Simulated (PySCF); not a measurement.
**C4H6 (Bicyclo[1.1.0]butane): levels of theory compared**

Wanted: a comparison of 5 runs (B2PLYP/cc-pVDZ, B3LYP/cc-pVDZ, BHLYP/cc-pVDZ, M06-2X/cc-pVDZ, wB97X/cc-pVDZ) of C4H6 (Bicyclo[1.1.0]butane). Input form: a Python script.

The results are computed with PySCF 2.14.0.

1 further run of the same task is left out (set aside as unsound or not needed).

### 1 The system as given

C4H6 has 10 atoms, charge 0, and is taken as a singlet. SMILES: `C1C2CC12`. The C1–H5 distance was set to 1.950 Å, away from the relaxed value. At this shape a bond of the SMILES string is far longer than usual.

Bond lengths: C1–C2 1.495 Å, C2–C3 1.495 Å, C1–C4 1.496 Å, C2–C4 1.481 Å, C3–C4 1.495 Å, C1–H6 1.085 Å, C2–H7 1.068 Å, C3–H8 1.085 Å, C3–H9 1.083 Å, C4–H10 1.068 Å. Some angles: C1–C2–C3 96.1°, C1–C2–C4 60.3°, C3–C2–C4 60.3°, C2–C1–C4 59.4°, C2–C3–C4 59.4°, C1–C4–C2 60.3°, C1–C4–C3 96.1°, C2–C4–C3 60.3°, C1–C2–H7 131.9°, C3–C2–H7 131.9°.

### 2 A single-point energy at B2PLYP/cc-pVDZ (run 1)

Contents of start.xyz:

```xyz
10

C     -0.404717     0.575127     0.290084
C     -0.374187    -0.914113     0.419894
C      0.320693    -0.944753     1.743154
C      0.871043    -0.135833     0.612194
H     -0.600770     1.332410    -1.495810
H     -0.889727     1.158887     1.064914
H     -0.682727    -1.694053    -0.241966
H     -0.130777    -0.432093     2.585644
H      0.843353    -1.852803     2.018404
H      1.832003    -0.121843     0.146914
```

Contents of job.py:

```python
from pyscf import gto, dft, mp

mol = gto.M(
    atom='start.xyz',
    verbose=4,
    max_memory=1860,
    basis='cc-pvdz',
)

mf = dft.RKS(mol, xc='0.53*HF + 0.47*B88, 0.73*LYP')
mf.conv_tol = 1e-10
mf.grids.level = 5
mf.kernel()
if not mf.converged:
    mf = mf.newton().run(mf.mo_coeff, mf.mo_occ)

pt = mp.MP2(mf, frozen=4).run()
energy = mf.e_tot + 0.27 * pt.e_corr
print('PT2 part  %.8f' % (0.27 * pt.e_corr))
print(f'total energy: {energy:.8f} hartree')
```

Launch:

```bash
$ OMP_NUM_THREADS=1 python job.py
```

The program printed:

```text
PySCF version 2.14.0

[... 80 lines left out ...]
converged SCF energy = -155.452436251917
[... 1 line left out ...]
******** <class 'pyscf.mp.mp2.RMP2'> ********
nocc = 11, nmo = 82
frozen orbitals 4
E(RMP2) = -156.151621288317  E_corr = -0.699185036399366
E(SCS-RMP2) = -156.145223103713  E_corr = -0.692786851795628
E_corr(same-spin) = -0.168732913711859
E_corr(oppo-spin) = -0.530452122687507
PT2 part  -0.18877996
total energy: -155.64121621 hartree
```

It took 23 s on 1 thread of Intel Xeon at 2.70GHz, shared host; peak memory 0.43 GiB.

### 3 The energy at B3LYP/cc-pVDZ (run 2)

Contents of input.py:

```python
from pyscf import gto, dft

mol = gto.M(
    atom='''
C     -0.404717     0.575127     0.290084
C     -0.374187    -0.914113     0.419894
C      0.320693    -0.944753     1.743154
C      0.871043    -0.135833     0.612194
H     -0.600770     1.332410    -1.495810
H     -0.889727     1.158887     1.064914
H     -0.682727    -1.694053    -0.241966
H     -0.130777    -0.432093     2.585644
H      0.843353    -1.852803     2.018404
H      1.832003    -0.121843     0.146914
''',
    verbose=3,
    charge=0,
    max_memory=1860,
    basis='cc-pvdz',
)

mf = dft.RKS(mol, xc='b3lyp')
mf.conv_tol = 1e-10
mf.grids.level = 5
mf.kernel()
if not mf.converged:
    mf = mf.newton().run(mf.mo_coeff, mf.mo_occ)

energy = mf.e_tot
print('Final energy', energy)
```

Launch:

```bash
$ OMP_NUM_THREADS=1 python input.py
```

The program printed:

```text
converged SCF energy = -155.82867174781
Final energy -155.82867174780955
```

It took 31 s on 1 thread of Intel Xeon at 2.70GHz, shared host; peak memory 0.43 GiB.

Runs 3 to 4 aren't shown in full; the table further down has their settings and results.

### 4 A single-point energy at wB97X/cc-pVDZ (run 5)

Contents of calc.py:

```python
from pyscf import gto, dft

mol = gto.M(
    atom='''
C     -0.764804     1.086833     0.548179
C     -0.707111    -1.727423     0.793485
C      0.606022    -1.785324     3.294084
C      1.646033    -0.256687     1.156879
H     -1.135291     2.517890    -2.826671
H     -1.681340     2.189979     2.012396
H     -1.290167    -3.201296    -0.457249
H     -0.247133    -0.816537     4.886159
H      1.593706    -3.501290     3.814231
H      3.461984    -0.230250     0.277627
''',
    spin=0,
    max_memory=1860,
    verbose=3,
    basis='cc-pvdz',
    charge=0,
    unit='bohr',
)

mf = dft.RKS(mol)
mf.xc = 'wb97x'
mf.grids.level = 5
mf.conv_tol = 1e-10
mf.kernel()
if not mf.converged:
    mf = mf.newton().run(mf.mo_coeff, mf.mo_occ)

energy = mf.e_tot
print(f'total energy: {energy:.8f} hartree')
```

Launch:

```bash
$ OMP_NUM_THREADS=1 python calc.py
```

The program printed:

```text
converged SCF energy = -155.786482289263
total energy: -155.78648229 hartree
```

Run time: 43 s. Hardware: 1 thread of Intel Xeon at 2.70GHz, shared host; peak memory 0.43 GiB.

### 5 All runs side by side

| run | level | frozen core orbitals | energy (Eh) | dipole moment (D) | HOMO energy (eV) | LUMO energy (eV) | wall time |
| --- | --- | --- | --- | --- | --- | --- | --- |
| 1 | B2PLYP/cc-pVDZ | 4 | -155.641216 | 1.42 | -8.18 | -0.13 | 23 s |
| 2 | B3LYP/cc-pVDZ | – | -155.828672 | 1.36 | -7.00 | -1.75 | 31 s |
| 3 | BHLYP/cc-pVDZ | – | -155.714019 | 1.38 | -8.25 | -0.45 | 39 s |
| 4 | M06-2X/cc-pVDZ | – | -155.758544 | 1.25 | -8.27 | -0.59 | 58 s |
| 5 | wB97X/cc-pVDZ | – | -155.786482 | 1.30 | -9.54 | 0.68 | 43 s |

### 6 Outcome

| quantity | value |
| --- | --- |
| run 5: total energy | -155.78648 Eh |
| run 5: dipole moment | 1.30 D |
| run 5: HOMO energy | -9.54 eV |
| run 5: LUMO energy | 0.68 eV |
| run 5: HOMO–LUMO gap | 10.22 eV |

**Reading.** The dipole moment (its size) runs from 1.25 D (M06-2X/cc-pVDZ) to 1.42 D (B2PLYP/cc-pVDZ). A double hybrid's value is that of its SCF part. The HOMO–LUMO gap runs from 5.25 eV (B3LYP/cc-pVDZ) to 10.22 eV (wB97X/cc-pVDZ). Totals of different functionals can't be ranked against each other. In runs 1, 2, 3, 4, 5 a closed-shell determinant meets a far-stretched bond, which it describes badly. All runs together took 3.2 min, the longest 58 s.
